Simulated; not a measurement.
in.yaml

```yaml
crystal:
  periodic: [false, false, false]
  atoms:
    - {symbol: O, position_ang: [0.000000, 0.000000, 0.000000]}
    - {symbol: Ga, position_ang: [0.000000, 0.000000, 1.671000]}
basis:
  gaussian: {orbitals: 6-31G}
total_charge: 1
correlation: {active_space: {ras: {orbitals: [4, 0, 19], electrons: 8, max_holes: 3, max_particles: 3}, fixed_orbitals: true}}
```

```sh
$ dft run in.yaml --threads 1 --pin off --events-out ev --progress --plain --max-ram 2393MiB
```

Log:

```
333 factors; integrals over basis functions are off by at most 3.6e-4 eV
mean field evaluation 1: about -54330.0951 eV, gradient 8.9e1 eV
mean field evaluation 2: about -54330.1409 eV, gradient 8.9e1 eV
mean field evaluation 4: about -54347.7410 eV, gradient 2.2e1 eV
mean field evaluation 8: about -54350.2175 eV, gradient 2.3e0 eV
mean field evaluation 16: about -54339.8058 eV, gradient 4.9e1 eV
mean field evaluation 32: about -54339.8058 eV, gradient 4.9e1 eV
mean field evaluation 64: about -54349.9344 eV, gradient 5.8e0 eV
mean field -54350.24736906 eV, -1997.3347508920 hartree, gradient 7.7e-6 eV, S^2 0.000000; 4 other end points of the search recorded, 0 dependent functions left out
reference -54350.24736906 eV, -1997.3347508920 hartree; 19, 19 occupied and 19, 19 virtual orbitals, 333 factors
state -54354.90593231 eV, -1997.5059499338 hartree
Total energy: -54354.90593231 eV, -1997.5059499338 hartree
```

Natural occupations: 1.9931 1.9510 1.9510 1.8238 0.1679 0.0435 0.0435 0.0079 0.0055 0.0055 0.0044 0.0010 0.0008 0.0003 0.0003 0.0003 0.0001 0.0000 0.0000 0.0000 0.0000 0.0000 0.0000.

Ran on 1 thread of Arm Neoverse V2, shared host: 1.2 s wall, 0.08 GiB peak host memory.
